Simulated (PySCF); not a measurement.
propene (C3H6), SMILES C(C)=C. Atoms are numbered in the order given.

```xyz
9

C     -0.1625     1.2306     0.0000
C      0.4564    -0.1356     0.0000
C     -0.2221    -1.2749     0.0000
H      0.1523     1.8006     0.8796
H      0.1523     1.8006    -0.8796
H     -1.2529     1.1705     0.0000
H      1.5446    -0.1709     0.0000
H     -1.3086    -1.2858     0.0000
H      0.2812    -2.2356     0.0000
```
Charge 0, spin multiplicity 1.

The structure is a stationary point at ωB97X-D3(BJ)/def2-TZVP.

These are HF/def2-TZVPD (PySCF) values and carry that method's errors.

Atomic charges (e):

```csv
atom,meta-Löwdin,IAO
C1,-0.28,-0.37
C2,(withheld),-0.10
C3,(withheld),-0.31
H4,0.10,0.13
H5,0.10,0.13
H6,0.10,0.13
H7,(withheld),0.13
H8,0.10,0.13
H9,0.10,0.14
```

Some entries are withheld; supply them. (The exact figures need the calculation; the answer reports its results.)


- C2, meta-Löwdin: -0.07
- C3, meta-Löwdin: -0.25
- H7, meta-Löwdin: 0.10
